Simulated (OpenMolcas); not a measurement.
# A workflow on triplet [PH2]−

We compute the energy (UHF/6-31G), then the energy (CASSCF(2,2)/6-31G), then the energy (CASPT2(2,2)/6-31G), then a single-point energy (SC-NEVPT2(2,2)/6-31G), then the energy (MRCI(2,2)/6-31G) of triplet [PH2]−. 

The results are computed with OpenMolcas 26.06.

### 1 The structure to begin with

[PH2]−: 3 atoms, total charge -1, spin state triplet. SMILES of the parent species: `[PH2-]`. The shape is that of a GFN2-xTB optimisation. That shape belongs to the parent species and isn't relaxed for this state.

Bond lengths: P1–H2 1.345 Å, P1–H3 1.345 Å. Angles: H2–P1–H3 91.0°.

### 2 A single-point energy at UHF/6-31G (run 1)

step1.input

```
* H2P Hartree-Fock
&GATEWAY
BASLIB = $CurrDir
BASISSET
P.6-31G....
P1 0.498920 -0.293580 0.245050 angstrom
End of Basis
BASISSET
H.6-31G....
H2 0.105590 0.990220 0.165130 angstrom
H3 -0.604500 -0.696650 -0.410180 angstrom
End of Basis
&SEWARD
&SCF
UHF
CHARGE = -1
SPIN = 3
SCRAMBLE = 0.25
PRORBITALS = 1 1
```

The basis set 6-31G is read from a file made from the Basis Set Exchange's data (not shown).

On the command line:

```bash
export MOLCAS_MEM=1860
pymolcas step1.input > step1.log
```

The program printed:

```text
--- Start Module: gateway ---
[...]
--- Stop Module: gateway /rc=_RC_ALL_IS_WELL_ ---
--- Start Module: seward ---
[...]
      Basis functions           17
--- Stop Module: seward /rc=_RC_ALL_IS_WELL_ ---
[...]
--- Start Module: scf ---
[...]
       Convergence after  15 Iterations
[...]
::    Total SCF energy                               -341.6359533785
[...]
      Total spin, S                                     1.0026983521
[...]
      Total electronic charge=   18.000000
      Total            charge=   -1.000000
[...]
      Dipole Moment (debye):
      Origin of the operator (angstrom)=    0.4532   -0.2667    0.2226
                   X= -1.2116E+00               Y=  7.1313E-01               Z= -5.9509E-01           Total=  1.5267E+00
      Center of Charge (angstrom)
[...]
--- Stop Module: scf /rc=_RC_ALL_IS_WELL_ ---
[...]
```

Wall time 3.6 s (1 thread of Arm Neoverse N1, shared host); peak memory 0.37 GiB.

### 3 A single-point energy at CASSCF(2,2)/6-31G (run 2)

step2.inp

```
&GATEWAY
  BasLib
  $CurrDir
  BasisSet
  P.6-31G....
  P1 0.498920 -0.293580 0.245050 angstrom
  End of Basis
  BasisSet
  H.6-31G....
  H2 0.105590 0.990220 0.165130 angstrom
  H3 -0.604500 -0.696650 -0.410180 angstrom
  End of Basis

&SEWARD

&RASSCF
  FileOrb
  $CurrDir/step1.UnaOrb
  Spin
  3
  Nactel
  2 0 0
  Inactive
  8
  Ras2
  2
  OrbListing
  Nothing
  OrbAppear
  Compact
```

The basis set 6-31G is read from a file made from the Basis Set Exchange's data (not shown).

On the command line:

```bash
export MOLCAS_MEM=1860
pymolcas step2.inp > step2.log
```

The program printed:

```text
--- Start Module: gateway ---
[...]
--- Stop Module: gateway /rc=_RC_ALL_IS_WELL_ ---
--- Start Module: seward ---
[...]
      Basis functions           17
--- Stop Module: seward /rc=_RC_ALL_IS_WELL_ ---
[...]
--- Start Module: rasscf ---
[...]
      Number of active orbitals                  2
[...]
      Spin quantum number                      1.0
[...]
      Active orbitals                            2
[...]
      Number of CSFs                             1
[...]
      Number of root(s) required                 1
[...]
      Convergence after  7 iterations
[...]
      printout of CI-coefficients larger than  0.05 for root  1
      energy=    -341.634099
      conf/sym  11     Coeff  Weight
             1  uu   1.00000 1.00000
      Natural orbitals and occupation numbers for root  1
      sym 1:   1.000000   1.000000
      ************************************************************************************************************************
      *                                                    Final results                                                     *
[...]
::    RASSCF root number  1 Total energy:   -341.63409898
[...]
      Total electronic charge=   18.000000
      Total            charge=   -1.000000
[...]
      Dipole Moment (debye):
      Origin of the operator (angstrom)=    0.4532   -0.2667    0.2226
                   X= -1.2035E+00               Y=  7.0819E-01               Z= -5.9064E-01           Total=  1.5162E+00
      Center of Charge (angstrom)
[...]
--- Stop Module: rasscf /rc=_RC_ALL_IS_WELL_ ---
[...]
```

It took 3.3 s on 1 thread of Arm Neoverse N1, shared host; peak memory 0.37 GiB.

### 4 A single-point energy at CASPT2(2,2)/6-31G (run 3)

step3.input

```
&GATEWAY
  BasLib
  $CurrDir
  BasisSet
  P.6-31G....
  P1 0.498920 -0.293580 0.245050 angstrom
  End of Basis
  BasisSet
  H.6-31G....
  H2 0.105590 0.990220 0.165130 angstrom
  H3 -0.604500 -0.696650 -0.410180 angstrom
  End of Basis

&SEWARD

&RASSCF
  FileOrb
  $CurrDir/step2.RasOrb
  Spin
  3
  Nactel
  2 0 0
  Inactive
  8
  Ras2
  2
  OrbListing
  Nothing
  OrbAppear
  Compact

&CASPT2
  Imaginary
  0.1
  Frozen
  5
```

The basis set 6-31G is read from a file made from the Basis Set Exchange's data (not shown).

On the command line:

```bash
export MOLCAS_MEM=1860
pymolcas step3.input > step3.log
```

The program printed:

```text
--- Start Module: gateway ---
[...]
--- Stop Module: gateway /rc=_RC_ALL_IS_WELL_ ---
[...]
      Basis functions           17
[...]
--- Start Module: rasscf ---
[...]
      Number of active orbitals                  2
[...]
      Spin quantum number                      1.0
[...]
      Active orbitals                            2
[...]
      Number of CSFs                             1
[...]
      Number of root(s) required                 1
[...]
      Convergence after  4 iterations
[...]
      printout of CI-coefficients larger than  0.05 for root  1
      energy=    -341.634099
      conf/sym  11     Coeff  Weight
             1  uu   1.00000 1.00000
      Natural orbitals and occupation numbers for root  1
      sym 1:   1.000000   1.000000
      ************************************************************************************************************************
      *                                                    Final results                                                     *
[...]
::    RASSCF root number  1 Total energy:   -341.63409899
[...]
      Total electronic charge=   18.000000
      Total            charge=   -1.000000
[...]
      Dipole Moment (debye):
      Origin of the operator (angstrom)=    0.4532   -0.2667    0.2226
                   X= -1.2032E+00               Y=  7.0805E-01               Z= -5.9065E-01           Total=  1.5158E+00
      Center of Charge (angstrom)
[...]
--- Stop Module: rasscf /rc=_RC_ALL_IS_WELL_ ---
--- Start Module: caspt2 ---
[...]
 ###    WARNING: User changed nr of frozen orbitals.                         ###
 ###############################################################################
[...]
      E2 (Variational):          -0.0460112561
      Total energy:            -341.6801102434
[...]
      Reference weight:           0.97770
[...]
::    CASPT2 Root  1     Total energy:   -341.68011024
[...]
--- Stop Module: caspt2 /rc=_RC_ALL_IS_WELL_ ---
[...]
```

Run time: 3.3 s. Hardware: 1 thread of Arm Neoverse N1, shared host; peak memory 0.37 GiB.

### 5 A single-point energy at SC-NEVPT2(2,2)/6-31G (run 4)

step4.input

```
&gateway
  baslib = $CurrDir
  basisset
  P.6-31G....
  P1 0.498920 -0.293580 0.245050 angstrom
  End of Basis
  basisset
  H.6-31G....
  H2 0.105590 0.990220 0.165130 angstrom
  H3 -0.604500 -0.696650 -0.410180 angstrom
  End of Basis

&seward

&rasscf
  fileorb = $CurrDir/step2.RasOrb
  spin = 3
  nactel = 2 0 0
  inactive = 8
  ras2 = 2
  orblisting = Nothing
  orbappear = Compact

&caspt2
  sc-nevpt2
  frozen = 5
```

The basis set 6-31G is read from a file made from the Basis Set Exchange's data (not shown).

On the command line:

```bash
export MOLCAS_MEM=1860
pymolcas step4.input > step4.log
```

The program printed:

```text
--- Start Module: gateway ---

                                              &GATEWAY

                       available to each process: 1.9 GB of memory, 1 thread

 Basis Set     1 Label: P.6-31G....
 Basis set is read from library:.
 basistype.tbl is not found

 Basis Set     2 Label: H.6-31G....
 Basis set is read from library:.
 basistype.tbl is not found

++    Symmetry information:
      ---------------------

                    Character Table for C1

                             E
                    a        1  x, y, xy, Rz, z, xz, Ry, yz, Rx, I
--

++    Basis set information:
      ----------------------

      Basis set label: P.6-31G.........

      Electronic valence basis set:
      ------------------
      Associated Effective Charge  15.000000 au
      Associated Actual Charge     15.000000 au
      Nuclear Model: Point charge

      Shell  nPrim  nBasis  Cartesian Spherical Contaminant
         s      16       4        X
         p      10       3        X

      Basis set label: H.6-31G.........

[... 98 lines left out ...]
      Nuclear repulsion energy =   12.07819318
[... 76 lines left out ...]
      Convergence after  4 iterations
[... 10 lines left out ...]
      printout of CI-coefficients larger than  0.05 for root  1
[... 1 line left out ...]
      conf/sym  11     Coeff  Weight
[... 6 lines left out ...]
      *                                                    Final results                                                     *
[... 6 lines left out ...]
      RASSCF energy for state  1                   -341.63409899
[... 12 lines left out ...]
::    RASSCF root number  1 Total energy:   -341.63409899
[... 29 lines left out ...]
      Dipole Moment (debye):
[... 30 lines left out ...]
      Spin density orbitals for root   1 are written to the SPDORB.1 file
[... 56 lines left out ...]
      Imaginary shift                            0.00
[... 11 lines left out ...]
++ NEVPT2 computation for group   1

********************************************************************************
 Multi-State initialization phase begins for group   1
--------------------------------------------------------------------------------
********************************************************************************
 Compute H0 matrices for state    1
--------------------------------------------------------------------------------
--------------------------------------------------------------------------------
 H0 matrices have been computed.

********************************************************************************
  NEVPT2 EQUATION SOLUTION
--------------------------------------------------------------------------------
 ###############################################################################
 ###    Location: AixRd                                                      ###
 ###    File: LUCIEX                                                         ###
 ###    Premature abort while reading buffer from disk                       ###
 ###    End of file reached                                                  ###
 ###############################################################################

--- Stop Module: caspt2 /rc=-6 ---

.########################.
.# Non-zero return code #.
.########################.

    Timing: Wall=2.72 User=1.77 System=0.48
```

It took 3.3 s on 1 thread of Arm Neoverse N1, shared host; peak memory 0.37 GiB.

The job broke off with an error.

### 6 The energy at MRCI(2,2)/6-31G (run 5)

step5.inp

```
&GATEWAY
  BasLib = $CurrDir
  BasisSet
  P.6-31G....
  P1 0.498920 -0.293580 0.245050 angstrom
  End of Basis
  BasisSet
  H.6-31G....
  H2 0.105590 0.990220 0.165130 angstrom
  H3 -0.604500 -0.696650 -0.410180 angstrom
  End of Basis

&SEWARD

&RASSCF
  FileOrb = $CurrDir/step2.RasOrb
  Spin = 3
  Nactel = 2 0 0
  Inactive = 8
  Ras2 = 2
  OrbListing = Nothing
  OrbAppear = Compact

&MOTRA
  LumOrb
  Frozen = 5

&GUGA
  Electrons = 8
  Spin = 3
  Inactive = 3
  Active = 2
  CIAll = 1

&MRCI
  SDCI
```

The basis set 6-31G is read from a file made from the Basis Set Exchange's data (not shown).

On the command line:

```bash
export MOLCAS_MEM=1860
pymolcas step5.inp > step5.log
```

The program printed:

```text
--- Start Module: gateway ---
[...]
--- Stop Module: gateway /rc=_RC_ALL_IS_WELL_ ---
[...]
      Basis functions           17
[...]
      Number of active orbitals                  2
[...]
      Spin quantum number                      1.0
[...]
      Active orbitals                            2
[...]
      Number of CSFs                             1
[...]
      Number of root(s) required                 1
[...]
      Convergence after  4 iterations
[...]
      printout of CI-coefficients larger than  0.05 for root  1
      energy=    -341.634099
      conf/sym  11     Coeff  Weight
             1  uu   1.00000 1.00000
      Natural orbitals and occupation numbers for root  1
      sym 1:   1.000000   1.000000
      ************************************************************************************************************************
      *                                                    Final results                                                     *
[...]
::    RASSCF root number  1 Total energy:   -341.63409899
[...]
      Dipole Moment (debye):
      Origin of the operator (angstrom)=    0.4532   -0.2667    0.2226
                   X= -1.2032E+00               Y=  7.0805E-01               Z= -5.9065E-01           Total=  1.5158E+00
      Center of Charge (angstrom)
[...]
      *** WARNING: Default frozen orbitals is overwritten by user input.
      *** Default values:   5
[...]
--- Start Module: guga ---
[...]
--- Stop Module: guga /rc=_RC_ALL_IS_WELL_ ---
--- Start Module: mrci ---
[...]
       (But an ACPF correction will be computed)
       USE THE DEFAULT ACPF G-VALUE GFAC=  0.25000000000000000
[...]
                      CI ENERGY:  -341.69383371
[...]
                ACPF CORRECTION:    -0.00185791
[...]
      Total electronic charge=   18.000000
      Total            charge=   -1.000000
[...]
     ACPF CORRECTION:     -0.00185791
[...]
  CI State   1     Total energy:   -341.69383371     QDav:     -0.00250316     QACPF:     -0.00185791
[...]
--- Stop Module: mrci /rc=_RC_ALL_IS_WELL_ ---
[...]
```

It took 3.3 s on 1 thread of Arm Neoverse N1, shared host; peak memory 0.37 GiB.

### 7 Summary of results

| quantity | value |
| --- | --- |
| run 1, UHF/6-31G: total energy | -341.63595 Eh |
| run 1, UHF/6-31G: HOMO energy (highest over α and β) | 4.27 eV |
| run 1, UHF/6-31G: LUMO energy (lowest over α and β) | 7.64 eV |
| run 1, UHF/6-31G: ⟨S²⟩ | 2.008 |
| run 2, CASSCF(2,2)/6-31G: total energy | -341.63410 Eh |
| run 3, CASPT2(2,2)/6-31G: total energy | -341.68011 Eh |
| run 5, MRCI(2,2)/6-31G: total energy | -341.69383 Eh |
| run 4, SC-NEVPT2(2,2)/6-31G | no result (crashed) |

What this shows: Mulliken charges (run 1, UHF/6-31G) run from -0.40 on P1 to -0.30 on H2; they depend strongly on the basis. The HOMO (run 1, UHF/6-31G) lies at positive energy, 4.27 eV: the electron is unbound at this level or held by a compact basis; values depend on the basis. 1 of the 5 runs did not end normally.
